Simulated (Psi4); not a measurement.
# C4H6 (1,3-butadiene) at HF/STO-3G

What is the vertical singlet–triplet gap of C4H6 (1,3-butadiene) at HF/STO-3G? 

The results are computed with Psi4 1.11.

1 further run of the same task is left out (set aside as unsound or not needed).

### 1 The structure to begin with

C4H6: 10 atoms, total charge 0, spin state singlet. SMILES: `C=CC=C`. The shape is that of a PBE0-D4/def2-TZVP optimisation. This is one conformer, not always the lowest.

Bond lengths: C1–C2 1.332 Å, C2–C3 1.449 Å, C3–C4 1.332 Å, C1–H5 1.085 Å, C1–H6 1.083 Å, C2–H7 1.088 Å, C3–H8 1.088 Å, C4–H9 1.085 Å, C4–H10 1.083 Å. Some angles: C1–C2–C3 124.1°, C2–C3–C4 124.1°, C1–C2–H7 119.5°, C3–C2–H7 116.4°, C2–C1–H5 121.2°, C2–C1–H6 121.7°, C2–C3–H8 116.4°, C4–C3–H8 119.5°, C3–C4–H9 121.2°, C3–C4–H10 121.7°.

### 2 Energy and gradient at HF/STO-3G

Contents of c4h6.inp:

```
memory 1600 MB

molecule {
  0 1
  C     -1.238700     0.817200    -1.071400
  C     -0.552400     0.453400     0.010700
  C      0.569100    -0.463500    -0.010200
  C      1.255300    -0.827500     1.072000
  H     -0.984700     0.433100    -2.054200
  H     -2.072000     1.506400    -1.011400
  H     -0.830800     0.855200     0.982800
  H      0.847600    -0.865200    -0.982300
  H      1.001000    -0.443600     2.054900
  H      2.088600    -1.516600     1.012000
  symmetry c1
}

set {
  basis         STO-3G
  reference     rhf
  puream        true
  e_convergence 1e-09
  d_convergence 1e-08
  scf_type      pk
}

E, wfn = gradient("scf", return_wfn=True)
oeprop(wfn, "DIPOLE", "QUADRUPOLE", "WIBERG_LOWDIN_INDICES")
```

Run with:

```console
$ psi4 -n 1 c4h6.inp c4h6.out
```

c4h6.out:

```text
[...]
  Running in c1 symmetry.
[...]
  Nuclear repulsion =  104.141005028576870
[...]
  Multiplicity = 1
[...]
  Nalpha       = 15
  Nbeta        = 15
[...]
    Number of basis functions: 26
[...]
   @RHF iter   1:  -153.00997983403607   -3.15538e+00   3.44030e-03 DIIS/ADIIS
[...]
   @RHF iter   9:  -153.01810085080834   -2.10321e-12   9.24208e-09 DIIS
[...]
    Orbital Energies [Eh]
    ---------------------
    Doubly Occupied:
       1A    -11.031027     2A    -11.030924     3A    -11.017379
       4A    -11.017366     5A     -1.036215     6A     -0.944828
       7A     -0.772742     8A     -0.707352     9A     -0.594055
      10A     -0.590037    11A     -0.497547    12A     -0.496433
      13A     -0.439839    14A     -0.399501    15A     -0.264702
[...]
  @RHF Final Energy:  -153.01810085080834
   => Energetics <=
    Nuclear Repulsion Energy =            104.1410050285768705
    One-Electron Energy =                -412.6383155672996281
    Two-Electron Energy =                 155.4792096879144481
    Total Energy =                       -153.0181008508083380
[...]
  -Total Gradient:
     Atom            X                  Y                   Z
    ------   -----------------  -----------------  -----------------
       1       -0.014060424261     0.007832607090    -0.020204286509
       2        0.039461975960    -0.028763681623     0.018651993633
       3       -0.039520298107     0.028808257109    -0.018764152508
       4        0.014199777537    -0.007939502375     0.020231759210
       5        0.002104575488    -0.002154183962    -0.002363857926
       6       -0.001261691868     0.001285260668     0.001465882182
       7       -0.000964984827     0.001327715858     0.003039608394
       8        0.000958168564    -0.001329760410    -0.003028875398
       9       -0.002136468485     0.002177368637     0.002437315731
      10        0.001219369999    -0.001244080992    -0.001465386808
[...]
 Multipole Moments:
 ------------------------------------------------------------------------------------
     Multipole            Electronic (a.u.)      Nuclear  (a.u.)        Total (a.u.)
 ------------------------------------------------------------------------------------
 L = 1.  Multiply by 2.5417464519 to convert [e a0] to [Debye]
 Dipole X            :          0.0002024           -0.0002081           -0.0000058
 Dipole Y            :          0.0000628           -0.0000833           -0.0000205
 Dipole Z            :         -0.0001120            0.0001249            0.0000129
 Magnitude           :                                                    0.0000249
 L = 2.  Multiply by 1.3450342976 to convert [e a0^2] to [Debye ang]
 Quadrupole XX       :       -140.5972716          123.0899856          -17.5072860
 Quadrupole XY       :         84.7279255          -85.6823209           -0.9543953
[...]
```

Wall time 2.5 s (1 thread of Intel Xeon Platinum 8488C (Sapphire Rapids), shared host); peak memory 0.18 GiB.

### 3 The triplet, same level

Contents of calc.py:

```python
import psi4

psi4.set_memory(1600000000)
psi4.set_num_threads(1)
psi4.set_output_file('run.log', False)

molecule = psi4.geometry("""
0 3
C     -2.34080375     1.54428419    -2.02465257
C     -1.04388471     0.85680182     0.02022007
C      1.07544314    -0.87588806    -0.01927521
C      2.37217320    -1.56374837     2.02578641
H     -1.86081331     0.81844038    -3.88187541
H     -3.91551253     2.84668343    -1.91126900
H     -1.56998446     1.61609378     1.85722284
H      1.60173186    -1.63499104    -1.85627797
H      1.89161585    -0.83828251     3.88319821
H      3.94688198    -2.86595864     1.91240284
units bohr
symmetry c1
no_reorient
no_com
""")

options = {'basis': 'STO-3G', 'reference': 'uhf', 'puream': True, 'e_convergence': 1e-09, 'd_convergence': 1e-08, 'scf_type': 'pk', 'maxiter': 200}
psi4.set_options(options)

e, wfn = psi4.gradient('hf', molecule=molecule, return_wfn=True)
psi4.oeprop(wfn, 'MAYER_INDICES', 'DIPOLE', 'MULLIKEN_CHARGES')
print('gradient / Eh bohr^-1')
print(e.np.round(6))
print(f'energy = {wfn.energy():.10f} Eh')
```

Run with:

```console
$ python calc.py
```

run.log, cut to the lines that bear on the results:

```text
[...]
  Running in c1 symmetry.
[...]
  Nuclear repulsion =  104.141005071565658
[...]
  Multiplicity = 3
[...]
  Nalpha       = 16
  Nbeta        = 14
[...]
    Number of basis functions: 26
[...]
   @UHF iter   1:  -152.87374482106790   -3.01914e+00   4.69135e-03 DIIS/ADIIS
[...]
   @UHF iter  15:  -152.90583240458670   -1.98952e-13   1.68232e-09 DIIS
[...]
   @S^2 Observed:                2.018260788E+00
[...]
  @UHF Final Energy:  -152.90583240458670
   => Energetics <=
    Nuclear Repulsion Energy =            104.1410050715656581
    One-Electron Energy =                -412.5542760106640117
    Two-Electron Energy =                 155.5074385345116639
    Total Energy =                       -152.9058324045867039
  UHF NO Occupations:
  HONO-2 :   14  A 1.9970371
  HONO-1 :   15  A 1.0000000
[...]
  -Total Gradient:
     Atom            X                  Y                   Z
    ------   -----------------  -----------------  -----------------
       1        0.091074197012    -0.048129627730     0.144429394865
       2       -0.190069628416     0.129146006933    -0.142114467562
       3        0.189956058044    -0.129121250579     0.141963584010
       4       -0.090894604448     0.048025322047    -0.144359253689
       5        0.002462178747    -0.002667175387    -0.003658412571
       6       -0.001969615410     0.001957583665     0.001969606906
       7       -0.001150736864     0.001567454540     0.003462277260
       8        0.001155624655    -0.001554442710    -0.003453683177
       9       -0.002487688628     0.002696868502     0.003729212823
      10        0.001924215308    -0.001920739282    -0.001968258866
[...]
 Multipole Moments:
[...]
  Mulliken Charges: (a.u.)
   Center  Symbol    Alpha    Beta     Spin     Total
       1     C     3.59489  2.51938  1.07551 -0.11426
       2     C     3.08216  2.98030  0.10186 -0.06246
       3     C     3.08194  2.98052  0.10142 -0.06245
       4     C     3.59488  2.51937  1.07551 -0.11426
       5     H     0.42887  0.51143 -0.08256  0.05969
       6     H     0.42840  0.51146 -0.08306  0.06014
       7     H     0.46578  0.47733 -0.01154  0.05689
       8     H     0.46580  0.47731 -0.01151  0.05689
       9     H     0.42888  0.51145 -0.08257  0.05968
      10     H     0.42840  0.51145 -0.08305  0.06015
[...]
```

On the terminal:

```text
gradient / Eh bohr^-1
[[ 0.091074 -0.04813   0.144429]
 [-0.19007   0.129146 -0.142114]
 [ 0.189956 -0.129121  0.141964]
 [-0.090895  0.048025 -0.144359]
 [ 0.002462 -0.002667 -0.003658]
 [-0.00197   0.001958  0.00197 ]
 [-0.001151  0.001567  0.003462]
 [ 0.001156 -0.001554 -0.003454]
 [-0.002488  0.002697  0.003729]
 [ 0.001924 -0.001921 -0.001968]]
energy = -152.9058324046 Eh
```

Run time: 2.4 s. Hardware: 1 thread of Intel Xeon Platinum 8488C (Sapphire Rapids), shared host; peak memory 0.18 GiB.

### 4 Summary of results

Level: HF/STO-3G.

| quantity | value |
| --- | --- |
| singlet: total energy | -153.01810 Eh |
| singlet: dipole moment | 0.00 D |
| singlet: HOMO energy | -7.20 eV |
| singlet: LUMO energy | 6.65 eV |
| singlet: HOMO–LUMO gap | 13.86 eV |
| singlet: largest force on an atom | 2.694 eV/Å |
| triplet: total energy | -152.90583 Eh |
| triplet: dipole moment | 0.00 D |
| triplet: HOMO energy (highest over α and β) | -3.87 eV |
| triplet: LUMO energy (lowest over α and β) | 3.35 eV |
| triplet: ⟨S²⟩ | 2.018 |
| triplet: largest force on an atom | 13.894 eV/Å |
| vertical energy of the triplet above the singlet | 3.055 eV |

**Reading.** At this shape the triplet lies 3.05 eV (295 kJ/mol) above the singlet. The largest force (singlet) is 2.69 eV/Å: the shape isn't a stationary point for this species at this level. In a minimal basis such a difference can be off by several eV, whatever the method.
